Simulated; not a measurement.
System: 1T (CdI2-type) HfSe2. Method: PBEsol+SOC (plane waves, PAW).

Settings: plane-wave cutoff 520 eV, 12×12×6 k mesh (along the axes of the cell as run), Fermi–Dirac smearing 0.01 eV, PAW data made under PBE.

Properties against volume:

Shape and atoms are relaxed at each volume.

```json
[
 {"V (Å³/atom)": "23.546", "P (GPa)": "1.05", "smallest gap on the k mesh (eV)": "0.000", "c (Å)": "6.034", "a (Å)": "3.677"},
 {"V (Å³/atom)": "24.037", "P (GPa)": "0.46", "smallest gap on the k mesh (eV)": "0.000", "c (Å)": "6.115", "a (Å)": "3.690"},
 {"V (Å³/atom)": "24.527", "P (GPa)": "0.00", "smallest gap on the k mesh (eV)": "0.028", "c (Å)": "6.202", "a (Å)": "3.701"},
 {"V (Å³/atom)": "25.018", "P (GPa)": "-0.32", "smallest gap on the k mesh (eV)": "0.069", "c (Å)": "6.299", "a (Å)": "3.709"},
 {"V (Å³/atom)": "25.508", "P (GPa)": "-0.51", "smallest gap on the k mesh (eV)": "0.103", "c (Å)": "6.403", "a (Å)": "3.715"}
]
```

Note: the cell comes from a level without a dispersion term, which matters for the spacing of layers, chains or molecules; the bulk modulus comes from volumes at which shape and atoms were relaxed; the cell has widely spaced layers and the level no dispersion term, so their spacing and the moduli can rest on weak binding.
